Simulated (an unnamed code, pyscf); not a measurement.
alane (AlH₃) + water (H₂O) → alane (AlH₃) + water (H₂O), a four-centre exchange on the singlet surface: Al–H, H–O broken, Al–H, H–O formed. PySCF, gas phase, ωB97X-D3(BJ)/def2-SVP geometries. Wave-function energies: unnamed code, frozen core, RHF or UHF references. In kcal/mol, from the separated reactants.

| level | barrier | reaction energy |
|---|---|---|
| B3LYP-D3(BJ)/def2-TZVP | 77.34 | 0.00 |
| M06-2X/def2-TZVP | 84.02 | 0.00 |
| CCSD(T)/cc-pV(D+d)Z | 79.55 | 0.00 |
| CCSDT(Q)/cc-pV(D+d)Z | (withheld) | 0.00 |
| CCSD(T)/cc-pV(T+d)Z | 78.70 | 0.00 |
| CCSD(T)/cc-pV(Q+d)Z | (withheld) | 0.00 |

Question: Fill in the missing entries.

Answer: 
- CCSDT(Q)/cc-pV(D+d)Z, barrier: 78.84
- CCSD(T)/cc-pV(Q+d)Z, barrier: 78.91

In cc-pV(D+d)Z, going from CCSD(T) to CCSDT(Q) shifts the barrier by -0.71 and the reaction energy by 0.00 kcal/mol. With HF in the quadruple-zeta basis and the correlation energy extrapolated as X⁻³ from X = 3, 4, CCSD(T) gives 79.00 and 0.00; adding the double-zeta shift gives ΔE‡ = 78.28 and ΔE = 0.00 kcal/mol, without core correlation, relativity or geometry relaxation at these levels. On the reactant side the descent ends in an adduct with a Al–O contact (not fully relaxed), 22.69 kcal/mol under the separated species and 111.48 kcal/mol under the saddle at ωB97X-D3(BJ)/def2-TZVP. On the product side the descent ends in an adduct with a Al–O contact, 21.86 kcal/mol under the separated species and 110.64 kcal/mol under the saddle at ωB97X-D3(BJ)/def2-TZVP. Both are the same H₂O–AlH₃ adduct chemically, so their different depths reflect the geometries at which the descents stopped, not a driving force. At ωB97X-D3(BJ) the barrier from the zero used here is 88.79 kcal/mol. The same reactants have a lower exit, to HO–AlH₂ + H₂ (barrier -6.18 kcal/mol at ωB97M-D3(BJ), against +84.66 kcal/mol here). One saddle was located; it need not be the lowest between these sides. A restricted solution here is unstable towards spin polarisation, so some biradical character is possible and single-reference numbers are less safe, though the shift from CCSD(T) to CCSDT(Q) is small here.
